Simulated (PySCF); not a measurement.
Predicted microwave data (PySCF, PBE0-D3(BJ)/def2-TZVP geometry optimisation, gas phase) for one isomer of C4H3ClS:

| Item | Value |
| --- | --- |
| Rotational constants | A = 7228, B = 1521, C = 1256 MHz |
| Dipole components | \|μa\| = 1.20 D, \|μb\| = 0.42 D, \|μc\| = 0.00 D |
| Inertial defect | 0.00 u·Å² |
| κ | -0.91 |

Question: Which structure is it? (One computed conformer of each.)
A. 2-chlorothiophene (`Clc1cccs1`)
B. 3-chlorothiophene (`Clc1ccsc1`)

Answer: B. It is Clc1ccsc1, a near-prolate asymmetric top, point group Cs. The candidates at the same level (rigid rotor, commonest isotopes):

```
   SMILES  A (MHz)  B (MHz)  C (MHz)  μa (D)  μb (D)  μc (D)  Δ (u·Å²)  point group                        rotor
Clc1ccsc1     7228     1521     1256    1.20    0.42    0.00      0.00           Cs  near-prolate asymmetric top
Clc1cccs1     5462     1888     1403    1.43    0.58    0.00      0.00           Cs               asymmetric top
```

`Clc1cccs1` has A 24 % too low. In the right answer the mirror of this Cs structure is the ab plane, so μc vanishes by symmetry. No structure here is proved a minimum.

Time and hardware: of two timed runs behind this (PBE0-D3(BJ)/def2-TZVP geometry optimisation; inputs of 9 atoms), the shorter needed 56 s of wall time and the longer 4.3 min, on one thread of Arm Neoverse N1 or Arm Neoverse V2. The hosts were shared with other jobs, which can slow a run.
